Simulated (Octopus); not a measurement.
# A workflow on CH4Si (SMILES C[SiH]), part 2 of 4

Octopus 16.4.

## Step 3: The triplet: energy and forces at UPZ81 LDA (scalar, in the pseudopotentials, pseudodojo_pbe potentials, box margin 3.49998 angstrom, extra states 1, grid spacing 0.189975 angstrom, mix field default) (run 2)

File geometry.xyz:

```xyz
6

C     -0.093517    -0.366017    -0.370300
Si     0.917283     0.209783     1.122300
H     -1.156917    -0.410117    -0.102200
H      0.214983    -1.335617    -0.763000
H     -0.024017     0.381983    -1.170800
H      0.142183     1.519983     1.284000
```

Run with:

```bash
$ OMP_NUM_THREADS=1 octopus > gs.log
```

The program printed:

```text
Version                : 16.4
************************** Calculation Mode **************************
Input: [CalculationMode = gs]
Input: [SpinComponents = polarized]
******************************* Space ********************************
Octopus will run in 3 dimension(s).
Octopus will treat the system as periodic in 0 dimension(s).
Input: [AllElectronType = no]
Input: [PseudopotentialSet = pseudodojo_pbe]
Reading Coordinates from geometry.xyz
****************************** Species *******************************
  Species 'C'
    type             : pseudopotential
    file format      : UPF2
    valence charge   : 4.0
    atomic number    :   6
    form on file     : kleinman-bylander
    lmax             : 1
    llocal           : -1
    projectors per l : 2
    total projectors : 4
    application form : kleinman-bylander
    orbitals         :  4
    bound orbitals   :  4
  Species 'Si'
    type             : pseudopotential
    file format      : UPF2
    valence charge   : 4.0
    atomic number    :  14
    form on file     : kleinman-bylander
    lmax             : 2
    llocal           : -1
    projectors per l : 2
    total projectors : 6
    application form : kleinman-bylander
    orbitals         :  4
    bound orbitals   :  4
  Species 'H'
    type             : pseudopotential
    file format      : UPF2
    valence charge   : 1.0
    atomic number    :   1
    form on file     : kleinman-bylander
    lmax             : 1
    llocal           : -1
    projectors per l : 2
    total projectors : 4
    application form : kleinman-bylander
    orbitals         :  1
    bound orbitals   :  1
***************************** Symmetries *****************************
Symmetry elements :
Symmetry group    : C1
Input: [CurvMethod = curv_affine]
Input: [DerivativesStencil = stencil_star]
Input: [SymmetrizeDensity = no]
******************************* States *******************************
Total electronic charge  =       12.000
Number of states         =        7
States block-size        =        4
************************** Parallelization ***************************
Info: Octopus will run in *serial*
******************************** Grid ********************************
Simulation Box:
  Type = minimum
  Radius  [A] =   3.500
Main mesh:
  Spacing [A] = ( 0.190, 0.190, 0.190)    volume/point [A^3] =      0.00686
  # inner mesh =      57287
  # total mesh =      86117
  Grid Cutoff [eV] =  1041.913059    Grid Cutoff [Ry] =    76.579204
Input: [StatesPack = yes]
** Warning:
**   The XCFunctional that you selected does not match the one used
**   to generate the pseudopotentials.
Input: [StatesOrthogonalization = cholesky_serial]
**************************** Theory Level ****************************
Input: [TheoryLevel = kohn_sham]
Exchange-correlation:
  Exchange
    Slater exchange (LDA)
  Correlation
    Perdew & Zunger (Modified) (LDA)
****************************** Hartree *******************************
Input: [DressedOrbitals = no]
The chosen Poisson solver is 'interpolating scaling functions'
Input: [FilterPotentials = filter_TS]
Info: Pseudopotential for C
  Radii for localized parts:
    local part     =  1.1 A
    non-local part =  1.0 A
    orbitals       =  4.8 A
Info: Pseudopotential for Si
  Radii for localized parts:
    local part     =  1.2 A
    non-local part =  1.5 A
    orbitals       =  5.8 A
Info: Pseudopotential for H
  Radii for localized parts:
    local part     =  1.1 A
    non-local part =  0.8 A
    orbitals       =  4.6 A
Input: [RelativisticCorrection = non_relativistic]
Input: [DFTULevel = dft_u_none]
Input: [MagneticConstrain = 0]
****************** Approximate memory requirements *******************
Mesh
  global  :       0.7 MiB
  local   :       2.6 MiB
  total   :       3.3 MiB
States
  real    :       9.2 MiB (par_kpoints + par_states + par_domains)
  complex :      18.4 MiB (par_kpoints + par_states + par_domains)
Info: Generating external potential
      done.
Input: [InteractionTiming = timing_exact]
Info: Octopus initialization completed.
Info: Starting calculation mode.
Info: Allocating ground state wave-functions
      Block       1 contains       4 states:       1 -       4
      Block       2 contains       3 states:       5 -       7
Info: Ground-state allocation done.
**************************** Eigensolver *****************************
Input: [Eigensolver = cg]
Input: [Preconditioner = pre_filter]
Input: [PreconditionerFilterFactor = 0.5000]
Input: [SubspaceDiagonalization = standard]
Input: [MixField = potential] (what to mix during SCF cycles)
Input: [MixingScheme = broyden]
Info: Mixing uses    4 steps and restarts after   20 steps.
Input: [LCAOStart = lcao_states]
Input: [LCAOScaleFactor = 1.000]
Input: [LCAOMaximumOrbitalRadius = 10.58 A]
Info: Double-precision storage for    12 extra orbitals will be allocated.
Input: [GuessMagnetDensity = ferromagnetic]
Info: Unnormalized total charge =     12.061069
Info: Renormalized total charge =     12.000000
Total Magnetic Moment:
 mz =   8.017421
Local Magnetic Moments (sphere radius [A] =   0.545):
 Ion                    mz
   1         C       0.559856
   2        Si       0.051116
   3         H       0.400748
   4         H       0.362832
   5         H       0.372846
   6         H       0.343976
Info: Setting up Hamiltonian.
Info: Performing initial LCAO calculation with     12 orbitals.
Info: Getting Hamiltonian matrix elements.
Eigenvalues [eV]
 #st  Spin   Eigenvalue      Occupation
   1   up   -23.027975       1.000000
   1   dn   -19.340706       1.000000
   2   up   -15.477187       1.000000
   2   dn   -12.537254       1.000000
   3   up   -15.134436       1.000000
   3   dn   -11.371795       1.000000
   4   up   -15.058369       1.000000
   4   dn   -11.184717       1.000000
   5   up   -11.717487       1.000000
   5   dn    -8.448379       1.000000
   6   up    -7.536920       1.000000
   6   dn    -5.304373       0.000000
   7   up    -4.693527       1.000000
   7   dn    -3.038827       0.000000
Info: Ground-state restart information will be written to 'restart/gs'.
Info: SCF using real wavefunctions.
Info: Starting SCF iteration.
*********************** SCF CYCLE ITER #    1 ************************
 etot  = -4.17218510E+02 abs_ev   =  8.47E+00 rel_ev   =  5.16E-02
 ediff =        1.53E+01 abs_dens =  6.86E+00 rel_dens =  5.72E-01
Converged eigenvectors: 0
#  State  Spin  Eigenvalue [eV]  Occupation    Error
      1    up      -23.999029    1.000000   ( 8.7E-02)
      1    dn      -19.987666    1.000000   ( 7.7E-02)
      2    up      -16.534607    1.000000   ( 9.6E-02)
      3    up      -16.171965    1.000000   ( 8.7E-02)
      4    up      -15.848471    1.000000   ( 7.6E-02)
      2    dn      -12.979498    1.000000   ( 5.2E-02)
      5    up      -12.454637    1.000000   ( 5.6E-02)
      3    dn      -12.066546    1.000000   ( 6.6E-02)
      4    dn      -11.877763    1.000000   ( 6.7E-02)
      5    dn       -8.930434    1.000000   ( 5.1E-02)
      6    up       -7.929339    1.000000   ( 6.5E-02)
      6    dn       -5.688552    0.000000   ( 6.2E-02)
      7    up       -5.214428    1.000000   ( 8.4E-02)
      7    dn       -3.468997    0.000000   ( 7.2E-02)
                                                               ^
Total Magnetic Moment:
 mz =   2.000000
Local Magnetic Moments (sphere radius [A] =   0.545):
 Ion                    mz
   1         C       0.016615
   2        Si       0.039863
   3         H       0.048347
   4         H       0.036355
   5         H       0.046695
   6         H       0.150682
*********************** SCF CYCLE ITER #    2 ************************
 etot  = -3.72134394E+02 abs_ev   =  2.50E+01 rel_ev   =  1.79E-01
 ediff =        1.66E+00 abs_dens =  1.28E+00 rel_dens =  1.06E-01
Converged eigenvectors: 0
#  State  Spin  Eigenvalue [eV]  Occupation    Error
      1    dn      -19.798616    1.000000   ( 2.2E-02)
      1    up      -18.131651    1.000000   ( 2.4E-02)
      2    dn      -13.145939    1.000000   ( 2.4E-02)
      2    up      -12.912781    1.000000   ( 9.2E-02)
      3    dn      -12.328513    1.000000   ( 2.9E-02)
      4    dn      -12.170500    1.000000   ( 2.9E-02)
      3    up      -10.672704    1.000000   ( 8.3E-02)
      4    up      -10.410021    1.000000   ( 2.4E-02)
      5    dn       -9.368762    1.000000   ( 2.6E-02)
      5    up       -8.564198    1.000000   ( 2.8E-02)
      6    up       -6.973110    1.000000   ( 2.8E-02)
      6    dn       -5.700041    0.000000   ( 1.9E-02)
      7    up       -4.562222    1.000000   ( 1.6E-02)
      7    dn       -3.220214    0.000000   ( 2.0E-02)
                                                               ^
Total Magnetic Moment:
 mz =   2.000000
Local Magnetic Moments (sphere radius [A] =   0.545):
 Ion                    mz
   1         C       0.007122
   2        Si       0.050725
   3         H       0.006865
   4         H      -0.007525
   5         H       0.006451
   6         H       0.047833
[eigenvalue tables of the cycles between left out]
*********************** SCF CYCLE ITER #    3 ************************
 etot  = -3.40316784E+02 abs_ev   =  1.24E+01 rel_ev   =  9.82E-02
 ediff =        1.17E+00 abs_dens =  7.80E-01 rel_dens =  6.50E-02
*********************** SCF CYCLE ITER #    4 ************************
 etot  = -3.38256020E+02 abs_ev   =  2.07E+00 rel_ev   =  1.66E-02
 ediff =        7.57E-02 abs_dens =  1.82E-01 rel_dens =  1.52E-02
*********************** SCF CYCLE ITER #    5 ************************
 etot  = -3.40694864E+02 abs_ev   =  9.16E-02 rel_ev   =  7.35E-04
 ediff =        8.96E-02 abs_dens =  1.63E-01 rel_dens =  1.36E-02
*********************** SCF CYCLE ITER #    6 ************************
 etot  = -3.36756983E+02 abs_ev   =  1.94E+00 rel_ev   =  1.58E-02
 ediff =        1.45E-01 abs_dens =  8.70E-02 rel_dens =  7.25E-03
*********************** SCF CYCLE ITER #    7 ************************
 etot  = -3.36778176E+02 abs_ev   =  6.31E-02 rel_ev   =  5.14E-04
 ediff =        7.79E-04 abs_dens =  2.46E-02 rel_dens =  2.05E-03
*********************** SCF CYCLE ITER #    8 ************************
 etot  = -3.37097678E+02 abs_ev   =  1.40E-01 rel_ev   =  1.14E-03
 ediff =        1.17E-02 abs_dens =  1.31E-02 rel_dens =  1.10E-03
*********************** SCF CYCLE ITER #    9 ************************
 etot  = -3.37245370E+02 abs_ev   =  7.06E-02 rel_ev   =  5.74E-04
 ediff =        5.43E-03 abs_dens =  4.99E-03 rel_dens =  4.16E-04
*********************** SCF CYCLE ITER #   10 ************************
 etot  = -3.37242559E+02 abs_ev   =  1.10E-02 rel_ev   =  8.97E-05
 ediff =        1.03E-04 abs_dens =  2.05E-03 rel_dens =  1.71E-04
*********************** SCF CYCLE ITER #   11 ************************
 etot  = -3.37251344E+02 abs_ev   =  1.15E-02 rel_ev   =  9.34E-05
 ediff =        3.23E-04 abs_dens =  7.80E-04 rel_dens =  6.50E-05
*********************** SCF CYCLE ITER #   12 ************************
 etot  = -3.37267279E+02 abs_ev   =  1.13E-02 rel_ev   =  9.18E-05
 ediff =        5.86E-04 abs_dens =  3.49E-04 rel_dens =  2.91E-05
*********************** SCF CYCLE ITER #   13 ************************
 etot  = -3.37275290E+02 abs_ev   =  6.68E-03 rel_ev   =  5.43E-05
 ediff =        2.94E-04 abs_dens =  2.11E-04 rel_dens =  1.75E-05
*********************** SCF CYCLE ITER #   14 ************************
 etot  = -3.37272182E+02 abs_ev   =  1.39E-03 rel_ev   =  1.13E-05
 ediff =        1.14E-04 abs_dens =  1.15E-04 rel_dens =  9.57E-06
*********************** SCF CYCLE ITER #   15 ************************
 etot  = -3.37272652E+02 abs_ev   =  3.26E-04 rel_ev   =  2.65E-06
 ediff =        1.73E-05 abs_dens =  2.80E-05 rel_dens =  2.33E-06
*********************** SCF CYCLE ITER #   16 ************************
 etot  = -3.37272525E+02 abs_ev   =  9.75E-05 rel_ev   =  7.93E-07
 ediff =        4.65E-06 abs_dens =  1.27E-05 rel_dens =  1.06E-06
*********************** SCF CYCLE ITER #   17 ************************
 etot  = -3.37272511E+02 abs_ev   =  6.41E-05 rel_ev   =  5.21E-07
 ediff =        5.33E-07 abs_dens =  1.18E-05 rel_dens =  9.84E-07
Converged eigenvectors: 0
#  State  Spin  Eigenvalue [eV]  Occupation    Error
      1    up      -17.432643    1.000000   ( 3.1E-07)
      1    dn      -17.240921    1.000000   ( 3.7E-07)
      2    up      -12.023037    1.000000   ( 3.1E-07)
      2    dn      -11.183785    1.000000   ( 4.1E-07)
      3    up      -10.176229    1.000000   ( 2.9E-07)
      3    dn       -9.988786    1.000000   ( 3.2E-07)
      4    up       -9.942579    1.000000   ( 1.1E-06)
      4    dn       -9.765645    1.000000   ( 1.6E-06)
      5    up       -7.747633    1.000000   ( 2.6E-07)
      5    dn       -7.342986    1.000000   ( 3.1E-07)
      6    up       -6.317746    1.000000   ( 3.3E-07)
      6    dn       -4.644785    0.000000   ( 3.3E-07)
      7    up       -3.830091    1.000000   ( 2.8E-07)
      7    dn       -2.210133    0.000000   ( 3.2E-07)
                                                              ^
Total Magnetic Moment:
 mz =   2.000000
Local Magnetic Moments (sphere radius [A] =   0.545):
 Ion                    mz
   1         C       0.027155
   2        Si       0.046259
   3         H       0.017919
   4         H       0.001454
   5         H       0.017022
   6         H       0.044738
*********************** SCF CYCLE ITER #   18 ************************
 etot  = -3.37272476E+02 abs_ev   =  1.37E-07 rel_ev   =  1.11E-09
 ediff =        1.28E-06 abs_dens =  2.89E-06 rel_dens =  2.41E-07
Converged eigenvectors: 5
#  State  Spin  Eigenvalue [eV]  Occupation    Error
      1    up      -17.432637    1.000000   ( 7.1E-08)
      1    dn      -17.240926    1.000000   ( 8.6E-08)
      2    up      -12.023035    1.000000   ( 8.8E-08)
      2    dn      -11.183787    1.000000   ( 8.6E-08)
      3    up      -10.176223    1.000000   ( 8.2E-08)
      3    dn       -9.988793    1.000000   ( 1.1E-07)
      4    up       -9.942574    1.000000   ( 3.4E-07)
      4    dn       -9.765651    1.000000   ( 1.8E-07)
      5    up       -7.747629    1.000000   ( 7.9E-08)
      5    dn       -7.342988    1.000000   ( 8.0E-08)
      6    up       -6.317746    1.000000   ( 8.6E-08)
      6    dn       -4.644788    0.000000   ( 9.2E-08)
      7    up       -3.830091    1.000000   ( 9.4E-08)
      7    dn       -2.210136    0.000000   ( 8.7E-08)
                                                              ^
Total Magnetic Moment:
 mz =   2.000000
Local Magnetic Moments (sphere radius [A] =   0.545):
 Ion                    mz
   1         C       0.027155
   2        Si       0.046259
   3         H       0.017919
   4         H       0.001454
   5         H       0.017022
   6         H       0.044738
Info: SCF converged in   18 iterations
** Warning:
**   Some of the states are not fully converged!
Info: Number of matrix-vector products:       2878
Octopus emitted 2 warnings.
```

Wall time 8.7 s (1 thread of AMD EPYC 9R14 (Zen 4), shared host); peak memory 0.092 GiB.

Runs 3 to 7 aren't shown in full; the table further down has their settings and results.

(Continued in part 3 of 4.)
